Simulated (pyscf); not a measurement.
**Hydrogen shift: •H₂C–CH=CH₂ (SMILES [CH2]C=C) -> H₂C=C•–CH₃ (SMILES C=[C]C)**

Gas phase, doublet surface, charge 0. Bonds broken: C2–H6. Bonds formed: C1–H6. Optimised with ωB97X-D3(BJ)/def2-SVP in PySCF. MP2 and CC: frozen core, UHF for open shells. ΔMP2 is the change of the MP2 total energy from the triple- to the quadruple-zeta basis.

Transition state (Å):

```xyz
8

C      0.4382    -0.6040    -0.0608
C      0.2771     0.6910    -0.5395
C     -0.5096     1.7205    -0.0093
H      1.2121    -1.2587    -0.4813
H     -0.2364    -1.0723     0.6805
H      1.3476     0.4203     0.0722
H     -0.5839     1.9014     1.0719
H     -0.9882     2.4492    -0.6704
```

One imaginary mode, 1750i cm⁻¹; descent along it reached the two sides named.

| bond | change | reactant side (Å) | saddle | product side |
|---|---|---|---|---|
| C2–H6 | breaks | 1.098 | 1.262 | 2.136 |
| C1–H6 | forms | 2.132 | 1.376 | 1.102 |

Electronic energies relative to the reactant's lowest minimum found (kcal/mol):

```tsv
level	barrier	reaction energy	reverse barrier
ωB97X-D3(BJ)/def2-TZVP	78.8	+20.3	58.5
PBE/def2-TZVP	72.2	+19.4	52.8
r²SCAN/def2-TZVP	77.0	+20.5	56.5
B3LYP-D3(BJ)/def2-TZVP	78.1	+20.8	57.4
PBE0-D3(BJ)/def2-TZVP	76.8	+20.0	56.8
M06-2X/def2-TZVP	77.3	+18.4	58.9
ωB97M-D3(BJ)/def2-TZVP	77.3	+20.3	56.9
HF/def2-TZVP	91.4	+21.7	69.7
MP2/def2-QZVPP	78.1	+19.9	58.2
CCSD/def2-TZVPP	81.6	+20.0	61.6
CCSD(T)/def2-TZVPP	79.6	+19.9	59.7
CCSD(T)/def2-TZVPP + ΔMP2(QZVPP)	79.2	+20.0	59.2
```

With CCSD(T)/def2-TZVPP + ΔMP2(QZVPP) energies and thermal terms (ideal gas, 1 atm, RRHO with modes under 100 cm⁻¹ raised to 100, one conformer, R ln 2 for rigid chiral ones), in kcal/mol:

```csv
T (K),ΔH‡,ΔG‡,ΔH,ΔG
298,75.9,75.0,+20.1,+19.0
600,75.7,74.1,+20.0,+17.9
900,75.4,73.4,+19.9,+16.9
1200,75.1,72.8,+19.9,+15.9
```

From the product side, H₂C=C=CH₂ + H• lies, by one bond made or cut, 15.6 kcal/mol under this saddle at ωB97M-D3(BJ). The same reactants have a lower exit, to cyclic C₃H₅ (SMILES [CH]1CC1) [doublet] (barrier +53.5 kcal/mol at ωB97M-D3(BJ), against +77.3 kcal/mol here). This is the saddle that the search found; another between the same sides may lie lower. The CCSD(T) − MP2 part came from the unnamed code, without density fitting, on the same reference. A UHF reference is spin-contaminated (<S²> up to 0.96).
